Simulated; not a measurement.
in.yaml

```yaml
crystal:
  periodic: [false, false, false]
  atoms:
    - {symbol: B, position_ang: [0.638980, 0.000000, 0.751595]}
    - {symbol: Be, position_ang: [-0.783630, 0.000000, -0.713864]}
    - {symbol: H, position_ang: [0.152991, 0.000000, -1.678696]}
basis:
  gaussian: {orbitals: aug-cc-pVTZ}
magnetization: {spin_polarized: false}
correlation: {method: ccsdtq, electrons: all}
```

```sh
$ dft run in.yaml --threads 1 --pin off --events-out ev --progress --plain --max-ram 2393MiB
```

**Question.** One thing in this input was set wrong on purpose, beside settings that are merely unusual. What is the gravest fault, and what does the program do?

**Answer.** Too large for memory. How the run ends: out of memory.
```
1306 factors; integrals over basis functions are off by at most 1.7e-7 eV
mean field evaluation 1: about -1078.6558 eV, gradient 9.9e0 eV
mean field evaluation 2: about -1078.6562 eV, gradient 9.9e0 eV
mean field evaluation 4: about -1079.8100 eV, gradient 2.2e0 eV
mean field evaluation 8: about -1079.9465 eV, gradient 2.7e-1 eV
mean field evaluation 16: about -1078.6553 eV, gradient 9.9e0 eV
mean field evaluation 32: about -1077.3988 eV, gradient 2.7e-5 eV
mean field evaluation 64: about -1077.3988 eV, gradient 2.9e-5 eV
mean field evaluation 96: about -1077.3938 eV, gradient 6.7e-1 eV
mean field evaluation 128: about -1079.9397 eV, gradient 4.6e-1 eV
mean field -1079.95036458 eV, -39.6874438817 hartree, gradient 2.1e-6 eV, S^2 0.000000; 4 other end points of the search recorded, 0 dependent functions left out; unrestricted orbitals would lower it
determinant -1079.95036458 eV, -39.6874438817 hartree, with singles and doubles -1084.95361841 eV, -39.8713100687 hartree
determinant -1077.39883370 eV, -39.5936768512 hartree, with singles and doubles -1082.59645264 eV, -39.7846858242 hartree
reference -1079.95036458 eV, -39.6874438817 hartree; 5, 5 occupied and 110, 110 virtual orbitals, 1306 factors
Error: with its amplitudes the run needs 137.14 GiB of memory by its plan, which may be too low or too high, and 2.33 GiB are given
refused for memory
```

Cost: the CCSDTQ/aug-cc-pVTZ run behind this (3 atoms in its input) lasted 1.7 s of wall time on one thread of AMD EPYC 9B45. The host was shared, and the program was a development build.
